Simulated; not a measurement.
Structure relaxation of VBi3

Level of theory: DFT PBE, scalar-relativistic, plane waves, PAW. Cutoff 420 eV, Γ-centred k mesh, Gaussian smearing, collinear spin, first started from parallel moments.

The start puts VBi3 on the BiF3 (D0_3) structure type (Fm-3m, No. 225), with V in place of Bi, Bi in place of F, at a guessed volume.

```
V Bi
1.0
     0.00000    3.91670    3.91670
     3.91670    0.00000    3.91670
     3.91670    3.91670    0.00000
V Bi
1 3
Direct
  0.00000 0.00000 0.00000
  0.50000 0.50000 0.50000
  0.25000 0.25000 0.25000
  0.75000 0.75000 0.75000
```

Cell and atoms relax at zero pressure; the relaxation can't lower the symmetry of the start.

Energies over the elements count from the elements' standard structures at the same level, with no empirical corrections.

**Question.** Describe the relaxed structure.

**Answer.** It keeps Fm-3m (No. 225). The result has the BiF3 (D0_3) structure. Conventional cell: a = 7.641 Å. Around V lie 8 Bi at 3.31 Å and 6 Bi at 3.82 Å; Bi on Wyckoff site b (1 atom of the primitive cell) is coordinated by 8 Bi at 3.31 Å and 6 V at 3.82 Å; Bi on Wyckoff site c (2 atoms of the primitive cell) has 4 Bi at 3.31 Å, 4 V at 3.31 Å and 6 Bi at 3.82 Å.

```xyz
4
Lattice="0.0000 3.8207 3.8207 3.8207 0.0000 3.8207 3.8207 3.8207 0.0000" Properties=species:S:1:pos:R:3 pbc="T T T"
V     0.0000    0.0000    0.0000
Bi    3.8207    3.8207    3.8207
Bi    1.9103    1.9103    1.9103
Bi    5.7310    5.7310    5.7310
```

**Question.** What are its volume, energy, gap and moment?

**Answer.** The volume per atom is 27.89 Å³ and the density is 10.09 g/cm³. The energy over the elements is 0.48 eV/atom. The gap on the 10×10×10 mesh is 0 eV (a metal). The net moment per atom is 0.86 μB. The largest site moment is 3.08 μB.

The final run used a 10×10×10 mesh on its 4-atom cell and 0.10 eV smearing. The k mesh leaves about 4 meV/atom of noise in metals. Spin–orbit coupling is left out. A structure relaxed within its symmetry needn't be a true minimum. The steps took about 4 core-minutes in all.